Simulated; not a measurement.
The N1–H2 bond of NH is stretched (multiplicity 3).


Correlated levels freeze the cores.

Run with an electronic-structure code. Each number belongs to the level named beside it.

Energies above the point at 1.042 Å (the B3LYP-D3(BJ) bond length), FCI/cc-pVDZ (kcal/mol): 7.43 at 0.938 Å; 2.59 at 1.146 Å; 71.50 at 4.168 Å.

Take the last value as the depth D of a Morse curve D(1 − e^(−a(R − R₀)))², fit a and R₀ to the two near points, and test it at 1.407 and 1.823 Å.


With D = 71.5, both near points (counted from the curve's value at 1.042 Å) are met by a = 2.38 Å⁻¹ and R₀ = 1.056 Å, so k = 2Da² = 807 kcal/(mol Å²). The curve then gives 22.8 and 50.2 kcal/mol; the level itself gives 24.3 and 55.3, so Morse is off by -1.5 and -5.1.
